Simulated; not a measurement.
Input file:

```yaml
crystal:
  periodic: [false, false, false]
  atoms:
    - {symbol: Si, position_ang: [-0.083507, 0.000000, 0.000000]}
    - {symbol: H, position_ang: [-0.578378, 1.399708, 0.000000]}
    - {symbol: H, position_ang: [-0.578378, -0.699854, 1.212183]}
    - {symbol: H, position_ang: [-0.578379, -0.699854, -1.212183]}
    - {symbol: H, position_ang: [1.615493, 0.000000, 0.000000]}
    - {symbol: H, position_ang: [2.446493, 0.000000, 0.000000]}
basis:
  gaussian: {orbitals: def2-SVP}
magnetization: {spin_polarized: false, initial_magnetization: 1}
correlation: {active_space: {ras: {orbitals: [4, 1, 33], electrons: 29, max_holes: 2, max_particles: 2}, fixed_orbitals: true}}
```

```sh
$ dft run in.yaml --threads 1 --pin off --events-out ev --progress --plain --max-ram 2393MiB
```

(1) One thing in this input was set wrong on purpose, beside settings that are merely unusual. What is the gravest fault, and what does the program do?

Answers

(1) Electron count of the space is wrong. How the run ends: stopped by an error.
```
426 factors; integrals over basis functions are off by at most 1.2e-3 eV
mean field evaluation 1: about -7934.7267 eV, gradient 9.7e0 eV
mean field evaluation 2: about -7934.7269 eV, gradient 9.7e0 eV
mean field evaluation 4: about -7935.3560 eV, gradient 4.8e-1 eV
mean field evaluation 8: about -7935.3580 eV, gradient 1.6e-5 eV
mean field -7935.35804043 eV, -291.6190292068 hartree, gradient 2.7e-6 eV, S^2 0.750000; 0 other end points of the search recorded, 0 dependent functions left out
reference -7935.35804043 eV, -291.6190292068 hartree; 10, 9 occupied and 33, 34 virtual orbitals, 426 factors
Error: 29 electrons in 38 orbitals form no window around the highest filled level of the reference
```

Run time: the calculation behind this (6 atoms in its input) lasted 0.27 s of wall time on one thread of Arm Neoverse N1. The host was shared, so the time is rough. The program was a development build.
